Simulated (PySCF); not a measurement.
Input for PySCF: R-BP86/6-31G* on SiF4 (SMILES F[Si](F)(F)F), a point of a bond scan (R = 1.254 Å).

```python
from pyscf import gto, scf, dft, mp
from pyscf.data.elements import chemcore

mol = gto.M(
    atom='''
    F     0.34482225    0.92742008   -0.77019479
    Si   -0.00000000    0.00000000    0.00000000
    F    -0.55031521    0.60764267    1.33585265
    F    -1.11927355   -0.85805452   -0.68377475
    F     1.23856096   -0.90886325    0.31066558
    ''',
    basis='6-31g*',
    cart=True,
    charge=0, spin=0, verbose=3, max_memory=1800)
mf = dft.RKS(mol, xc='b88,p86')
mf.conv_tol = 1e-8
mf.max_cycle = 100
mf.kernel()
if not mf.converged:
    mf = mf.newton().run(mf.mo_coeff, mf.mo_occ)
```

Problem. Give the final energy of this run.

Solution. -688.9381 hartree.
